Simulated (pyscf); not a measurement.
Single points on ωB97X-D3(BJ)/def2-SVP structures (PySCF, gas phase).

Estimate the classical barrier height and the reaction energy of F–CH(F)–O–Si(F)(F)–F (SMILES FC(F)O[Si](F)(F)F) → HO–Si(F)(F)–F (SMILES O[Si](F)(F)F) + F–C:–F (SMILES F[C]F) [singlet] at ωB97M-D3(BJ)/def2-TZVP. The step runs on the singlet surface, breaks C–O, C–H and forms H–O; take the reactant's lowest minimum found as zero.

ΔE‡ = 75.9 kcal/mol, ΔE = +54.9 kcal/mol. Zero-point energy shifts the barrier by -4.2 kcal/mol. It is a 1,1-elimination, with an imaginary mode of 1247i cm⁻¹. On the product side the descent ends in a complex (not fully relaxed), 5.5 kcal/mol under the separated species and 25.6 kcal/mol under the saddle at ωB97X-D3(BJ)/def2-TZVP. At ωB97X-D3(BJ)/def2-TZVP the barrier from the zero used here is 78.4 kcal/mol. The same reactants have a lower exit, to O=CH–F + F–Si(F)(F)–F (barrier +27.6 kcal/mol at ωB97M-D3(BJ)/def2-TZVP, against +75.9 kcal/mol here). One saddle was located; it need not be the lowest between these sides.
